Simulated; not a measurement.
Results of r²SCAN+rVV10 (plane waves, PAW) for chalcopyrite CdSnP2.

Run with plane-wave cutoff 560 eV, 8×8×8 k mesh, Fermi–Dirac smearing 0.01 eV, scalar-relativistic PAW data made under PBE.

On both sides of the equilibrium volume: at 24.721 Å³/atom the pressure is 1.41 GPa and the direct gap at Γ 0.911 eV; at 25.730 Å³/atom they are -1.29 GPa and 0.716 eV. The fitted bulk modulus is 67.5 GPa.

Work out the volume deformation potential of this gap and its pressure coefficient, in two ways.

a_V = dE_g/d ln V = (0.716 − 0.911)/ln(25.730/24.721) = -4.87 eV. Since dP = −B d ln V, dE_g/dP = −a_V/B = 72 meV/GPa. Straight from the pressures: (0.911 − 0.716)/(1.41 − (-1.29)) = 72 meV/GPa. At this level and over this range the gap at Γ widens under pressure.

Spin–orbit coupling is not included.

Note: the relaxation could not lower the start's symmetry, so the cell can be a saddle point above a distorted one.
